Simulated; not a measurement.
The input, for the program:

```yaml
crystal:
  periodic: [false, false, false]
  atoms:
    - {symbol: Al, position_ang: [0.000000, 0.000000, 0.127073]}
    - {symbol: S, position_ang: [0.000000, 0.000000, -1.647862]}
    - {symbol: H, position_ang: [0.000000, 0.000000, 1.520789]}
basis:
  gaussian: {orbitals: 6-31G}
magnetization: {spin_polarized: false}
correlation: {method: CCSDT(Q), electrons: all}
accuracy: high
```

```sh
$ dft run in.yaml --threads 1 --pin off --events-out ev --progress --plain --max-ram 2393MiB
```

**Question.** How does this run end?

**Answer.** Refused. The input was made wrong on purpose (a method name that the input doesn't accept), so the run isn't a sound calculation of what was asked.
```
Error: YAML parse error: error: line 10 column 23: unknown variant `CCSDT(Q)`, expected one of mp2, rpa, ccsd, ccsd_t, bccd, bccd_t, ccsdt, ccsdt_q, ccsdt_q_b, ccsdtq, fci, sc_nevpt2, fic_nevpt4_sd, fic_mrcisd_q, fic_mrcisd_q_relaxed
  --> <input>:10:23
   |
 8 |   gaussian: {orbitals: 6-31G}
 9 | magnetization: {spin_polarized: false}
10 | correlation: {method: CCSDT(Q), electrons: all}
   |                       ^ unknown variant `CCSDT(Q)`, expected one of mp2, rpa, ccsd, ccsd_t, bccd, bccd_t, ccsdt, ccsdt_q, ccsdt_q_b, ccsdtq, fci, sc_nevpt2, fic_nevpt4_sd, fic_mrcisd_q, fic_mrcisd_q_relaxed
11 | accuracy: high
   |
```

Cost: the CCSD(T)/6-31G run behind this (3 atoms in its input) lasted 0.03 s of wall time on one thread of Intel Xeon at 2.6 GHz. The host was shared, and the program was a development build.
